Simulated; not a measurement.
System: corundum (α-Al2O3). Method: BLYP (plane waves, PAW).

Numerical settings: plane-wave cutoff 520 eV, 8×8×8 k mesh, Fermi–Dirac smearing 0.01 eV, scalar-relativistic PAW data made under PBE.

Cell (relaxed at this level):

```cif
data_Al12O18
_chemical_formula_sum 'Al12 O18'
_space_group_name_H-M_alt 'R-3c :H'
_space_group_IT_number 167
_space_group_name_Hall '-R 3 2"c'
_cell_length_a 4.83340
_cell_length_b 4.83340
_cell_length_c 13.20343
_cell_angle_alpha 90.000
_cell_angle_beta 90.000
_cell_angle_gamma 120.000
loop_
_atom_site_label
_atom_site_type_symbol
_atom_site_symmetry_multiplicity
_atom_site_Wyckoff_symbol
_atom_site_fract_x
_atom_site_fract_y
_atom_site_fract_z
_atom_site_occupancy
Al1 Al 12 c 0.00000 0.00000 0.14752 1
O1 O 18 e 0.30640 0.30640 0.25000 1
```
(The calculation used a cell of 10 atoms; values per cell refer to that cell.)

Problem. Give the computed bulk modulus, band gap and pressure derivative B′ of the bulk modulus.

Solution. 
- bulk modulus: 223 GPa
- band gap: 5.89 eV (direct)
- pressure derivative B′ of the bulk modulus: 4.0

Measured, for comparison: bulk modulus 254 GPa (298 K, copied from a table, unchecked, no zero-point or thermal correction, with K' = 4.34, our sources range from 239 to 254; as tabulated in BurnMan's mineral tables). Computed (rounded) less measured: bulk modulus not scored (unchecked).

Note: the bulk modulus comes from volumes at which shape and atoms were relaxed.

Static lattice: no zero-point or thermal effects.

The program is a first-principles code.
